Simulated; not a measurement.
# Abstraction of H: SiH2(OH)(SiH3) + NCO → SiH(OH)(SiH3) + HNCO

Gas-phase species: SiH2(OH)(SiH3), singlet; NCO (nco radical) `[N]=C=O`, doublet; SiH(OH)(SiH3), doublet; HNCO (isocyanic acid) `N=C=O`, singlet. A radical takes H: the energy is the difference in strength between the Si–H bond broken and the N–H bond made.

Shapes, held fixed at every level: PBE0-D4/def2-TZVP. Flexible molecules stand in one conformer, not always the lowest. Programs: an electronic-structure code. The zero-point and thermal change to 298 K, harmonic and unscaled (PBE0-D4/def2-TZVP), is +7.0 kJ/mol.

Estimate ΔH(298 K) of this reaction.

The highest level, CCSD(T)/CBS estimate, gives ΔH(298 K) = -91.0 kJ/mol; the levels span -95.0 to -73.1. The column of differences is taken from that level and isn't an error. No measured value is set beside it here. Spin contamination: NCO (⟨S²⟩ up to 0.84). Open shells run unrestricted. The CBS estimate extrapolates MP2 from def2-TZVPP and def2-QZVPP and adds CCSD(T) − MP2 in the triple-zeta set, cores frozen. Core time is wall time times threads, on shared x86 and Arm servers, and rough.

```json
{"level": "B3LYP/6-31G* (Cartesian functions)", "kind": "global hybrid", "ΔH(298 K) (kJ/mol)": "-73.1", "less CCSD(T)/CBS estimate": "+17.9", "core time (sum over the molecules)": "33 s"}
{"level": "B3LYP-D4/def2-TZVPP", "kind": "global hybrid", "ΔH(298 K) (kJ/mol)": "-90.0", "less CCSD(T)/CBS estimate": "+1.0", "core time (sum over the molecules)": "37 s"}
{"level": "r2SCAN0-D4/def2-TZVPP", "kind": "global hybrid", "ΔH(298 K) (kJ/mol)": "-95.0", "less CCSD(T)/CBS estimate": "-4.0", "core time (sum over the molecules)": "41 s"}
{"level": "wB97M-V/def2-TZVPP", "kind": "range-separated hybrid", "ΔH(298 K) (kJ/mol)": "-85.8", "less CCSD(T)/CBS estimate": "+5.2", "core time (sum over the molecules)": "70 s"}
{"level": "wB97X-V/def2-TZVPP", "kind": "range-separated hybrid", "ΔH(298 K) (kJ/mol)": "-82.2", "less CCSD(T)/CBS estimate": "+8.8", "core time (sum over the molecules)": "50 s"}
{"level": "B2PLYP/def2-TZVPP", "kind": "double hybrid", "ΔH(298 K) (kJ/mol)": "-94.1", "less CCSD(T)/CBS estimate": "-3.1", "core time (sum over the molecules)": "26 s"}
{"level": "CCSD(T)/CBS estimate", "kind": "coupled cluster or CI", "ΔH(298 K) (kJ/mol)": "-91.0", "less CCSD(T)/CBS estimate": "0.0", "core time (sum over the molecules)": "–"}
```

Cost: 41 timed runs behind this (inputs of 3 to 9 atoms) took 1.5 to 80 s of wall time each (median 7.2 s), on 1 to 2 threads of various AMD EPYC and Arm Neoverse processors (where recorded), plus one NVIDIA H100 GPU for one of the runs. Among them: B3LYP-D4/def2-TZVPP single point (4 runs, 3 to 9 atoms), 1.5 to 12 s each on 2 threads; r2SCAN0-D4/def2-TZVPP single point (4 runs, 3 to 9 atoms), 2.1 to 12 s each on 2 threads; MP2/def2-QZVPP single point (2 runs, 8 to 9 atoms), 11 s each on 2 threads; PBE0-D4/def2-TZVP vibrational analysis (4 runs, 3 to 9 atoms), 13 to 80 s each on 2 threads. The times give a sense of scale, and aren't a controlled comparison. Some hosts and some GPUs were shared, and the program was a development build.
